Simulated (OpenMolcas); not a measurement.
# NS (Mononitrogen monosulfide), step by step

We compute a single-point energy (doublet NS, ROHF/ANO-RCC-MB), then a single-point energy (doublet NS, CASSCF(11,8)/ANO-RCC-VTZP), then a single-point energy (doublet NS, CASPT2(11,8)/ANO-RCC-VTZP), then the energy (singlet NS+, CASPT2(10,8)/ANO-RCC-VTZP) of NS. 

The calculation is run with OpenMolcas 26.06.

## Step 1: The structure to begin with

NS: 2 atoms, total charge 0, spin state doublet. As SMILES, `[N]=S`. The coordinates come from a PBE0-D4/def2-TZVP relaxation.

Bond lengths: N1–S2 1.486 Å.

## Step 2: The energy at ROHF/ANO-RCC-MB (DKH2) (run 1)

File step1.input:

```
&gateway
coord
2
angstrom
N        0.000000       0.000000      -0.011220
S        0.000000       0.000000       1.474400
basis=ANO-RCC-MB
group=NoSym
&seward
&scf
uhf
spin=2
prorbitals=0
&rasscf
fileorb=$Project.UnaOrb
spin=2
nactel=1 0 0
inactive=11
ras2=1
outorbitals=Canonical
orblisting=Nothing
```

The run is started by

```console
export MOLCAS_MEM=1860
pymolcas step1.input > step1.log
```

Standard output:

```text
--- Start Module: gateway ---
[...]
--- Stop Module: gateway /rc=_RC_ALL_IS_WELL_ ---
[...]
      Basis functions           14
[...]
--- Start Module: scf ---
[...]
       Convergence after  43 Iterations
[...]
::    Total SCF energy                               -452.8904124547
[...]
      Total spin, S                                     0.6702715560
[...]
--- Stop Module: scf /rc=_RC_ALL_IS_WELL_ ---
--- Start Module: rasscf ---
[...]
      Number of active orbitals                  1
[...]
      Spin quantum number                      0.5
[...]
      Active orbitals                            1
[...]
      Number of CSFs                             1
[...]
      Number of root(s) required                 1
[...]
      Convergence after 13 iterations
[...]
      printout of CI-coefficients larger than  0.05 for root  1
      energy=    -452.880263
      conf/sym  1     Coeff  Weight
             1  u   1.00000 1.00000
      Natural orbitals and occupation numbers for root  1
      sym 1:   1.000000
      ************************************************************************************************************************
      *                                                    Final results                                                     *
[...]
::    RASSCF root number  1 Total energy:   -452.88026307
[...]
      Total electronic charge=   23.000000
      Total            charge=   -0.000000
[...]
      Dipole Moment (debye):
      Origin of the operator (angstrom)=    0.0000    0.0000    1.0219
                   X=  3.9505E-12               Y=  4.5625E-13               Z=  3.7127E-01           Total=  3.7127E-01
      Quadrupole Moment (debye*angstrom):
[...]
--- Stop Module: rasscf /rc=_RC_ALL_IS_WELL_ ---
[...]
```

Run time: 2.1 s. Hardware: 1 thread of Intel Xeon 6975P-C (Granite Rapids), shared host; peak memory 0.37 GiB.

## Step 3: A single-point energy at CASSCF(11,8)/ANO-RCC-VTZP (DKH2, RICD fitting) (run 2)

File step2.input:

```
* NS CASSCF
>>> EXPORT MOLCAS_PRINT=2

&GATEWAY
  Coord
  2
  angstrom
  N        0.000000       0.000000      -0.011220
  S        0.000000       0.000000       1.474400
  Basis=ANO-RCC-MB
  Group=NoSym

&SEWARD

&RASSCF
  FileOrb=$CurrDir/step1.RasOrb
  Spin=2
  Nactel=11 0 0
  Inactive=6
  Ras2=8
  OrbListing=Nothing
>>> COPY $Project.RunFile RUNFIL1
>>> COPY $Project.RasOrb INPORB

&GATEWAY
  Coord
  2
  angstrom
  N        0.000000       0.000000      -0.011220
  S        0.000000       0.000000       1.474400
  Basis=ANO-RCC-VTZP
  Group=NoSym
  RICD

&SEWARD
>>> COPY $Project.RunFile RUNFIL2

&EXPBAS

&RASSCF
  FileOrb=$Project.ExpOrb
  Spin=2
  Nactel=11 0 0
  Inactive=6
  Ras2=8
  OrbListing=Nothing
  OrbAppear=Compact
```

The run is started by

```console
export MOLCAS_MEM=1860
pymolcas step2.input > step2.log
```

Standard output:

```text
--- Start Module: gateway ---
[...]
--- Stop Module: gateway /rc=_RC_ALL_IS_WELL_ ---
[...]
      Basis functions           14
[...]
      Number of active orbitals                  8
[...]
      Spin quantum number                      0.5
[...]
      Active orbitals                            8
[...]
      Number of CSFs                          1008
[...]
      Number of root(s) required                 1
[...]
      Convergence after  5 iterations
[...]
      printout of CI-coefficients larger than  0.05 for root  1
      energy=    -452.984897
      conf/sym  11111111     Coeff  Weight
             1  22222u00   0.95456 0.91119
             4  2222udu0   0.06720 0.00452
             8  22220u20   0.16470 0.02713
            23  222ud2u0  -0.09673 0.00936
            25  222uu2d0  -0.09008 0.00811
            76  22u2duud  -0.06626 0.00439
[...]
      Natural orbitals and occupation numbers for root  1
      sym 1:   1.997884   1.986697   1.965161   1.970940   1.901631   1.028010   0.111634   0.038044
      ************************************************************************************************************************
      *                                                    Final results                                                     *
[...]
::    RASSCF root number  1 Total energy:   -452.98489657
[...]
      Basis functions           64
[...]
--- Start Module: expbas ---
[...]
--- Stop Module: expbas /rc=_RC_ALL_IS_WELL_ ---
--- Start Module: rasscf ---
[...]
      Convergence after 12 iterations
[...]
      Natural orbitals and occupation numbers for root  1
      sym 1:   1.997033   1.991770   1.969799   1.912003   1.970669   0.096790   1.028273   0.033662
      ************************************************************************************************************************
      *                                                    Final results                                                     *
[...]
::    RASSCF root number  1 Total energy:   -453.15477365
[...]
      Total electronic charge=   23.000000
      Total            charge=   -0.000000
[...]
      Dipole Moment (debye):
      Origin of the operator (angstrom)=    0.0000    0.0000    1.0219
                   X= -4.7219E-08               Y= -8.5987E-08               Z=  1.7147E+00           Total=  1.7147E+00
      Quadrupole Moment (debye*angstrom):
[...]
--- Stop Module: rasscf /rc=_RC_ALL_IS_WELL_ ---
[...]
```

It took 5.1 s on 1 thread of Intel Xeon 6975P-C (Granite Rapids), shared host; peak memory 0.37 GiB.

Run 3 isn't shown in full; the table further down has it.

## Step 4: The singlet cation: the energy at CASPT2(10,8)/ANO-RCC-VTZP (DKH2, RICD fitting, ipea shift 0.25 Eh, pt2 variant SS) (run 4)

File step4.inp:

```
>>> EXPORT MOLCAS_PRINT=2
&GATEWAY
Coord
2
angstrom
N        0.000000       0.000000      -0.011220
S        0.000000       0.000000       1.474400
Basis
ANO-RCC-VTZP
Group
NoSym
RICD
&SEWARD
&RASSCF
FileOrb
$CurrDir/step2.RasOrb
Spin
1
Nactel
10 0 0
Inactive
6
Ras2
8
OrbListing
Nothing
OrbAppear
Compact
&CASPT2
Imaginary
0.2
```

The run is started by

```console
export MOLCAS_MEM=1860
pymolcas step4.inp > step4.log
```

Standard output:

```text
--- Start Module: gateway ---
[...]
--- Stop Module: gateway /rc=_RC_ALL_IS_WELL_ ---
[...]
      Basis functions           64
[...]
--- Start Module: rasscf ---
[...]
      Number of active orbitals                  8
[...]
      Spin quantum number                      0.0
[...]
      Active orbitals                            8
[...]
      Number of CSFs                          1176
[...]
      Number of root(s) required                 1
[...]
      Convergence after 11 iterations
[...]
      printout of CI-coefficients larger than  0.05 for root  1
      energy=    -452.891105
      conf/sym  11111111     Coeff  Weight
             1  22222000  -0.94073 0.88498
             6  22220020   0.15260 0.02329
            14  222udud0  -0.13877 0.01926
            15  222uudd0   0.08472 0.00718
            43  22u2d0ud  -0.06928 0.00480
            45  22u2u0dd  -0.06810 0.00464
[...]
      Natural orbitals and occupation numbers for root  1
      sym 1:   1.994901   1.985170   1.966241   1.904105   1.904105   0.104466   0.104466   0.036546
      ************************************************************************************************************************
      *                                                    Final results                                                     *
[...]
::    RASSCF root number  1 Total energy:   -452.89110480
[...]
      Total electronic charge=   22.000000
      Total            charge=    1.000000
[...]
      Dipole Moment (debye):
      Origin of the operator (angstrom)=    0.0000    0.0000    1.0219
                   X=  1.5613E-10               Y= -4.2651E-09               Z=  1.9320E+00           Total=  1.9320E+00
      Center of Charge (angstrom)
[...]
--- Stop Module: rasscf /rc=_RC_ALL_IS_WELL_ ---
[...]
--- Start Module: caspt2 ---
[...]
      E2 (Variational):          -0.2107960983
      Total energy:            -453.1019008989
[...]
      Reference weight:           0.93739
[...]
::    CASPT2 Root  1     Total energy:   -453.10190090
[...]
--- Stop Module: caspt2 /rc=_RC_ALL_IS_WELL_ ---
[...]
```

Run time: 4.2 s. Hardware: 1 thread of Intel Xeon 6975P-C (Granite Rapids), shared host; peak memory 0.083 GiB.

## Step 5: All runs side by side

```
run                                                                               level  integral approximation   active rule  partner  energy (Eh)  dipole moment (D) of the reference  wall time
  1                                                              ROHF/ANO-RCC-MB (DKH2)                    none             –     base  -452.880263                                0.37      2.1 s
  2                                      CASSCF(11,8)/ANO-RCC-VTZP (DKH2, RICD fitting)                    RICD  full valence     base  -453.154774                                1.71      5.1 s
  3  CASPT2(11,8)/ANO-RCC-VTZP (DKH2, RICD fitting, ipea shift 0.25 Eh, pt2 variant SS)                    RICD  full valence     base  -453.418207                                1.71      3.6 s
  4  CASPT2(10,8)/ANO-RCC-VTZP (DKH2, RICD fitting, ipea shift 0.25 Eh, pt2 variant SS)                    RICD  full valence   cation  -453.101901                                   –      4.2 s
```

## Step 6: Outcome

| quantity | value |
| --- | --- |
| singlet cation: total energy | -453.10190 Eh |
| vertical ionisation energy (to the singlet cation) | 8.607 eV |

In words: The vertical ionisation energy comes to 8.61 eV (830 kJ/mol). Only the singlet of the ionised species was computed; a triplet could lie lower. In run 1 the basis is minimal, so the values are rough. All runs together took 15 s, the longest 5.1 s.
